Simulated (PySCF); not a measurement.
Gas-phase reaction: 6 C3H4 (propyne) + 2 HCl → 4 C4H6 (cyclic) + t-C2H2Cl2

Energies from PySCF, thermal terms from the rigid-rotor harmonic-oscillator model, ideal gas at 1 bar. † marks an energy on the PBE0/def2-TZVP geometry and frequencies. CCSD(T) freezes the core. All species are closed-shell singlets. CCSD(T) isn't extrapolated to the basis-set limit.

PBE/def2-TZVP† gives ΔH°(298 K) = -367 kJ.

Q: What do PBE0/def2-SVP†, HF/def2-TZVP†, CCSD(T)/def2-SVP† give?

A: PBE0/def2-SVP†: -484 kJ; HF/def2-TZVP†: -161 kJ; CCSD(T)/def2-SVP†: -314 kJ. For scale, ΔH°(298 K) is -367 kJ at this level, -326 kJ at ωB97M-V/def2-TZVP†, and runs from -554 to -161 kJ over the 20 levels computed.
